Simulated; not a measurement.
Results of PBE-D4 (PAW) for cubic ReO3.

Settings: plane-wave cutoff 520 eV, 14×14×14 k mesh, Fermi–Dirac smearing 0.05 eV, no spin polarisation, scalar-relativistic PAW data made under PBE.

Cell (relaxed at this level):

```
ReO3
1.0
    3.76100     0.00000     0.00000
    0.00000     3.76100     0.00000
    0.00000     0.00000     3.76100
Re O
1 3
Cartesian
  0.00000   0.00000   0.00000
  1.88050   0.00000   0.00000
  0.00000   1.88050   0.00000
  0.00000   0.00000   1.88050
```

Task: Give the computed bulk modulus B0 and pressure derivative B′ of the bulk modulus.

Result: 
* **bulk modulus B0**: 249 GPa
* **pressure derivative B′ of the bulk modulus**: 4.6

The run finds no gap.

Spin–orbit coupling is not included.

Static lattice: no zero-point or thermal effects.
